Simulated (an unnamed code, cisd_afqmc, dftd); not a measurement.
System: C2H5NO, charge 0, singlet. C2H5NO (SMILES CC(N)=O).
B3LYP-D3(BJ)/def2-TZVP minimum from the unnamed code:
```
C
O 1 1.2153
N 1 1.3630 2 122.17
H 3 1.0031 1 122.48 2 -179.93
H 3 1.0062 4 119.15 1 -179.86
C 1 1.5156 2 122.10 3 -179.96
H 6 1.0899 1 108.49 2 -57.77
H 6 1.0899 7 109.20 1 124.50
H 6 1.0900 7 107.54 8 118.34
```
Charge 0, spin multiplicity 1.

Property: enthalpy of formation at 298 K (by atomisation, with harmonic B3LYP-D3(BJ) thermal terms and the atoms' measured values of the G2/97 table; no spin-orbit terms), in kJ/mol. Radicals and triplets start from unrestricted determinants; spin-orbit coupling is neglected. Correlated methods leave the cores frozen. Rows without X2C or -DK are non-relativistic. The Monte Carlo rows (phaseless AFQMC, CISD trial, step 0.005/hartree) carry one-sigma bars that omit the constraint's bias. Outlying blocks are dropped, and bars are widened where a walk drifts. Over all cases where full CI ran beside it in this data, AFQMC minus full CI had a median of +0.1 mEh and passed +0.4 mEh in a tenth of the cases. CBS(X,Y): correlation extrapolated as X^-3, Hartree-Fock from the larger set. A bracket is a step between two methods taken in the basis named. The functionals are non-relativistic, so their misses hold any scalar relativity. Double hybrids freeze cores in their MP2 part. '+ core + X2C': CCSD(T) terms for core correlation (cc-pwCVTZ) and scalar relativity (cc-pVTZ-DK). Where a partner has so few electrons that a lower coupled-cluster level is exact, that level stands in.

| level | program | enthalpy of formation at 298 K (kJ/mol) | difference against the last row |
|---|---|---|---|
| HF/cc-pVDZ | unnamed code | 920.7 | 1160.9 |
| HF/cc-pVTZ | unnamed code | 862.9 | 1103.1 |
| PBE-D3(BJ)/def2-TZVPD | unnamed code + dftd3 | -358.9 | -118.7 |
| r2SCAN-D4/def2-TZVPD | unnamed code + dftd4 | -241.3 | -1.1 |
| PBE0-D3(BJ)/def2-TZVPD | unnamed code + dftd3 | -257.5 | -17.3 |
| PBE0-D4/def2-TZVPD | unnamed code + dftd4 | -256.3 | -16.1 |
| B2GP-PLYP-D3(BJ)/def2-TZVPD | unnamed code + dftd3 | -189.9 | 50.3 |
| MP2/cc-pVTZ | unnamed code | -195.7 | 44.5 |
| MP2/CBS(cc-pVTZ,cc-pVQZ) | unnamed code | -304.0 | -63.8 |
| CCSD(T)/cc-pVDZ | unnamed code | 76.3 | 316.5 |
| CCSD(T)/cc-pVQZ | unnamed code | -185.9 | 54.3 |
| CCSDT(Q)/cc-pVDZ | unnamed code | 72.5 | 312.7 |
| AFQMC/CISD/cc-pVTZ | cisd_afqmc | -125.1 ± 1.1 | 115.1 |
| CCSD(T)/CBS(cc-pVTZ,cc-pVQZ) + [AFQMC/CISD - CCSD(T)]/cc-pVTZ + core + X2C | unnamed code + cisd_afqmc | -238.3 ± 1.1 | 1.9 |
| CCSD(T)/CBS(cc-pVTZ,cc-pVQZ) + [CCSDT(Q) - CCSD(T)]/cc-pVDZ + core + X2C | unnamed code | -240.2 | 0.0 |
